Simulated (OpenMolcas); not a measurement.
# One shape, several levels: quartet BHCl

Wanted: a comparison of 3 runs (UPBE0/STO-3G, ROMP2/STO-3G, ROCCSD(T)/STO-3G) of quartet BHCl. 

Program for the calculation: OpenMolcas 26.06.

**1. The structure to begin with**

The species is BHCl (3 atoms), meant as a quartet with charge 0. SMILES of the parent species: `[BH]Cl`. The coordinates come from a GFN2-xTB relaxation. That shape belongs to the parent species and isn't relaxed for this state.

Bond lengths: B1–Cl2 1.662 Å, B1–H3 1.171 Å. Angles: Cl2–B1–H3 122.2°.

**2. The energy at UPBE0/STO-3G (run 1)**

calc.inp reads:

```
&gateway
 baslib=$CurrDir
 coord
 3
 angstrom
 B        0.065510      -0.473360      -0.022510
 Cl       0.900690       0.828710       0.585190
 H       -0.966200      -0.355340      -0.562680
 basis=STO-3G
 group=NoSym

&seward
 gridinput
 Grid=UltraFine
 End of Grid

&scf
 uhf
 spin=4
 ksdft=PBE0
 thresholds=1e-10 1e-07 1e-07 1e-05
 prorbitals=1 1
```

The basis set STO-3G is read from a file made from the Basis Set Exchange's data (not shown).

Started as:

```
$ export MOLCAS_MEM=1860
$ pymolcas calc.inp > calc.log
```

The log of the run:

```text
--- Start Module: gateway ---
[...]
--- Stop Module: gateway /rc=_RC_ALL_IS_WELL_ ---
--- Start Module: seward ---
[...]
      Basis functions           15
--- Stop Module: seward /rc=_RC_ALL_IS_WELL_ ---
--- Start Module: scf ---
[...]
       Convergence after  17 Iterations
[...]
::    Total KS-DFT energy                            -479.8162999216
[...]
      Total spin, S                                     1.5003042474
[...]
      Total electronic charge=   23.000000
      Total            charge=   -0.000000
[...]
      Dipole Moment (debye):
      Origin of the operator (angstrom)=    0.6650    0.4982    0.4182
                   X= -3.8079E-01               Y=  8.9908E-01               Z= -9.5049E-02           Total=  9.8101E-01
      Quadrupole Moment (debye*angstrom):
[...]
--- Stop Module: scf /rc=_RC_ALL_IS_WELL_ ---
[...]
```

Run time: 5.1 s. Hardware: 1 thread of Arm Neoverse V2, shared host; peak memory 0.36 GiB.

**3. The energy at ROMP2/STO-3G (run 2)**

calc.inp reads:

```
&GATEWAY
 BASLIB = $CurrDir
 COORD
 3
 angstrom
 B        0.065510      -0.473360      -0.022510
 Cl       0.900690       0.828710       0.585190
 H       -0.966200      -0.355340      -0.562680
 BASIS = STO-3G
 GROUP = NoSym

&SEWARD

&SCF
 UHF
 SPIN = 4
 THRESHOLDS = 1e-10 1e-07 1e-07 1e-05
 PRORBITALS = 1 1

&RASSCF
 FILEORB = $Project.UnaOrb
 SPIN = 4
 NACTEL = 3 0 0
 INACTIVE = 10
 RAS2 = 3
 OUTORBITALS = Canonical
 ORBLISTING = Nothing

&CASPT2
 IPEA = 0.0
 FROZEN = 6
```

The basis set STO-3G is read from a file made from the Basis Set Exchange's data (not shown).

Started as:

```
$ export MOLCAS_MEM=1860
$ pymolcas calc.inp > calc.log
```

The log of the run:

```text
--- Start Module: gateway ---
[...]
--- Stop Module: gateway /rc=_RC_ALL_IS_WELL_ ---
[...]
      Basis functions           15
[...]
       Convergence after  26 Iterations
[...]
::    Total SCF energy                               -479.2126115305
[...]
      Total spin, S                                     1.5004679175
[...]
--- Start Module: rasscf ---
[...]
      Number of active orbitals                  3
[...]
      Spin quantum number                      1.5
[...]
      Active orbitals                            3
[...]
      Number of CSFs                             1
[...]
      Number of root(s) required                 1
[...]
      Convergence after 12 iterations
[...]
      printout of CI-coefficients larger than  0.05 for root  1
      energy=    -479.211961
      conf/sym  111     Coeff  Weight
             1  uuu   1.00000 1.00000
      Natural orbitals and occupation numbers for root  1
      sym 1:   1.000000   1.000000   1.000000
      ************************************************************************************************************************
      *                                                    Final results                                                     *
[...]
::    RASSCF root number  1 Total energy:   -479.21196120
[...]
      Total electronic charge=   23.000000
      Total            charge=   -0.000000
[...]
      Dipole Moment (debye):
      Origin of the operator (angstrom)=    0.6650    0.4982    0.4182
                   X=  9.1197E-01               Y=  1.6720E+00               Z=  6.9409E-01           Total=  2.0271E+00
      Quadrupole Moment (debye*angstrom):
[...]
--- Stop Module: rasscf /rc=_RC_ALL_IS_WELL_ ---
[...]
      E2 (Variational):          -0.0252872297
      Total energy:            -479.2372484259
[...]
      Reference weight:           0.98453
[...]
::    CASPT2 Root  1     Total energy:   -479.23724843
[...]
```

It took 2.7 s on 1 thread of Arm Neoverse V2, shared host; peak memory 0.37 GiB.

**4. The energy at ROCCSD(T)/STO-3G (run 3)**

calc.inp reads:

```
>>> EXPORT MOLCAS_PRINT=2

&GATEWAY
 BASLIB=$CurrDir
 COORD
 3
 angstrom
 B        0.065510      -0.473360      -0.022510
 Cl       0.900690       0.828710       0.585190
 H       -0.966200      -0.355340      -0.562680
 BASIS=STO-3G
 GROUP=NoSym

&SEWARD

&SCF
 UHF
 SPIN=4
 THRESHOLDS=1e-10 1e-07 1e-07 1e-05
 PRORBITALS=1 1

&RASSCF
 FILEORB=$Project.UnaOrb
 SPIN=4
 NACTEL=3 0 0
 INACTIVE=10
 RAS2=3
 OUTORBITALS=Canonical
 ORBLISTING=Nothing

&MOTRA
 JOBIPH
 FROZEN=6

&CCSDT
 CCT
 TRIPLES=3
 ITERATIONS=80
 ACCURACY=1e-08
 EXTRAPOLATION=5 4
```

The basis set STO-3G is read from a file made from the Basis Set Exchange's data (not shown).

Started as:

```
$ export MOLCAS_MEM=1860
$ pymolcas calc.inp > calc.log
```

The log of the run:

```text
--- Start Module: gateway ---
[...]
--- Stop Module: gateway /rc=_RC_ALL_IS_WELL_ ---
[...]
      Basis functions           15
[...]
       Convergence after  26 Iterations
[...]
::    Total SCF energy                               -479.2126115305
[...]
      Total spin, S                                     1.5004679175
[...]
      Number of active orbitals                  3
[...]
      Spin quantum number                      1.5
[...]
      Active orbitals                            3
[...]
      Number of CSFs                             1
[...]
      Number of root(s) required                 1
[...]
      Convergence after 12 iterations
[...]
      printout of CI-coefficients larger than  0.05 for root  1
      energy=    -479.211961
      conf/sym  111     Coeff  Weight
             1  uuu   1.00000 1.00000
      Natural orbitals and occupation numbers for root  1
      sym 1:   1.000000   1.000000   1.000000
      ************************************************************************************************************************
      *                                                    Final results                                                     *
[...]
::    RASSCF root number  1 Total energy:   -479.21196120
[...]
      Total electronic charge=   23.000000
      Total            charge=   -0.000000
[...]
      Dipole Moment (debye):
      Origin of the operator (angstrom)=    0.6650    0.4982    0.4182
                   X=  9.1197E-01               Y=  1.6720E+00               Z=  6.9409E-01           Total=  2.0271E+00
      Quadrupole Moment (debye*angstrom):
[...]
--- Start Module: motra ---
[...]
      Convergence after                    18  Iterations
      Total energy (diff) :    -479.24975546       0.00000000
[...]
 METHOD                       : CCSD+T(CCSD)+<T3(1)WT1>+<T3(1)UT2> = CCSD(T)
[...]
       CCSD     =      -479.2497554591787
[...]
```

Run time: 2.9 s. Hardware: 1 thread of Arm Neoverse V2, shared host; peak memory 0.37 GiB.

**5. Overview of the runs**

```
run             level  integration grid  frozen core orbitals  energy (Eh)  wall time
  1      UPBE0/STO-3G         UltraFine                     –  -479.816300      5.1 s
  2      ROMP2/STO-3G                 –                     6  -479.237248      2.7 s
  3  ROCCSD(T)/STO-3G                 –                     6  -479.250332      2.9 s
```

**6. What came out**

| quantity | value |
| --- | --- |
| run 3: total energy | -479.25033 Eh |
| run 3: (T) correction | -0.58 mEh |

What this shows: In runs 1, 2, 3 the basis is minimal, so the values are rough. All runs together took 11 s, the longest 5.1 s.
